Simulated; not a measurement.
A calculation on rock-salt YN returned zone-centre TO phonon frequency 166 cm⁻¹, elastic constant C11 313 GPa, elastic constant C44 124 GPa, Voigt–Reuss–Hill shear modulus 121 GPa.

Question: Which level of theory produced these numbers?
A. Hartree–Fock
B. PBE
C. LC-ωPBE
D. r²SCAN

Answer: B, PBE

The others give: LC-ωPBE 240 cm⁻¹, 355 GPa, 145 GPa, 139 GPa; r²SCAN 198 cm⁻¹, 335 GPa, 131 GPa, 129 GPa; Hartree–Fock 253 cm⁻¹, 310 GPa, 155 GPa, 132 GPa.

Unless a cell is named, each level is at its own relaxed cell (Hartree–Fock 15.27, LC-ωPBE 14.50, PBE 14.76, r²SCAN 14.67 Å³/atom).

The program's density-functional and Hartree–Fock values are scalar-relativistic unless marked +SOC, with PAW data made under PBE.
